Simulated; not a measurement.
The input, for the program:

```yaml
crystal:
  periodic: [false, false, false]
  atoms:
    - {symbol: Ge, position_ang: [0.000000, 0.000000, 2.161900]}
    - {symbol: Ge, position_ang: [0.000000, 0.000000, -0.198500]}
    - {symbol: N, position_ang: [0.000000, 0.000000, -1.963400]}
basis:
  gaussian: {orbitals: cc-pVDZ}
magnetization: {spin_polarized: true, initial_magnetization: 6}
hamiltonian: {xc: hf}
output: {forces: true, orbitals: {seedname: orbitals}}
```

```sh
$ dft run in.yaml --threads 1 --pin off --events-out ev --progress --plain --max-ram 2393MiB
```

Problem. One thing in this input was set wrong on purpose, beside settings that are merely unusual. What is the gravest fault, and what does the program do?

Solution. Multiplicity of wrong parity. How the run ends: refused.
```
Error: a molecule whose nuclei and cores have a total charge of 71 cannot have a net charge of 0 together with 6 unpaired electrons
```

Run time: the run behind this (3 atoms in its input) lasted 0.03 s of wall time on one thread of Arm Neoverse V2. The host was shared with other jobs. The program was a development build.
